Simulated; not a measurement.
The cluster C₅H₅⁻. The state is a singlet with charge -1. Geometry PBE-D4/def2-SVPD.

Cartesian coordinates in Å:
```
C 1.156 0.051 0.261
C -1.391 0.146 0.737
C -0.742 -0.053 -0.641
C -0.113 0.908 0.358
C 0.593 -0.808 -0.635
H 2.079 0.006 0.870
H -0.092 2.008 0.238
H -1.239 0.259 -1.579
H -1.143 -0.713 1.406
H 0.892 -1.804 -1.014
```

The restricted singlet is unstable towards broken spin symmetry in Hartree–Fock (as tested in another run); at PBE-D4/def2-TZVPD, r2SCAN-D4/def2-TZVPD, B97M-V/def2-TZVPD, PBE0-D4/def2-TZVPD and others this wasn't settled. At PBE-D4/def2-TZVPD, r2SCAN-D4/def2-TZVPD, B97M-V/def2-TZVPD, PBE0-D4/def2-TZVPD and others the highest occupied level of the charge -1 singlet lies above zero (up to 1.77 eV). The electron is either unbound and held by the finite basis, or the level is raised by self-interaction error. Another isomer (singlet) lies 4.25 eV lower at PBE0-D4/def2-TZVPD; other spin states weren't run for this one.

Q: Estimate the orbital energies around the gap (eV) with PBE-D4/def2-TZVPD, r2SCAN-D4/def2-TZVPD, B97M-V/def2-TZVPD, PBE0-D4/def2-TZVPD, r2SCAN0-D4/def2-TZVPD.

A: 
```
orbital  PBE-D4/def2-TZVPD  r2SCAN-D4/def2-TZVPD  B97M-V/def2-TZVPD  PBE0-D4/def2-TZVPD  r2SCAN0-D4/def2-TZVPD
 HOMO−5              -4.22                 -4.55              -4.70               -5.72                  -5.95
 HOMO−4              -2.71                 -2.94              -3.08               -4.05                  -4.20
 HOMO−3              -2.17                 -2.37              -2.42               -3.35                  -3.50
 HOMO−2              -1.47                 -1.63              -1.70               -2.58                  -2.71
 HOMO−1              -0.17                 -0.30              -0.41               -1.25                  -1.35
   HOMO               1.77                  1.66               1.52                0.76                   0.65
   LUMO               3.63                  3.88               3.66                4.14                   4.54
 LUMO+1               3.64                  4.27               3.87                4.52                   4.73
 LUMO+2               4.03                  4.69               4.10                4.60                   4.94
 LUMO+3               4.30                  4.97               4.36                4.88                   5.30
 LUMO+4               4.81                  5.55               4.87                5.34                   5.81
 LUMO+5               4.92                  5.58               4.91                5.49                   5.90
```

Wall time of the runs with 10 atoms in the input: PBE-D4/def2-TZVPD single point, 6.5 s; PBE0-D4/def2-TZVPD single point, 8 s; r2SCAN-D4/def2-TZVPD single point, 8.1 s; r2SCAN0-D4/def2-TZVPD single point, 9 s; B97M-V/def2-TZVPD single point, 14 s. They ran on 4 threads of Intel Xeon at 2.5 GHz. Launch command: `dft run in.yaml --threads 4 --pin off --events-out ev --progress --plain --max-ram 3916MiB`. This isn't a like-for-like benchmark. The hosts were shared, and the program was a development build.
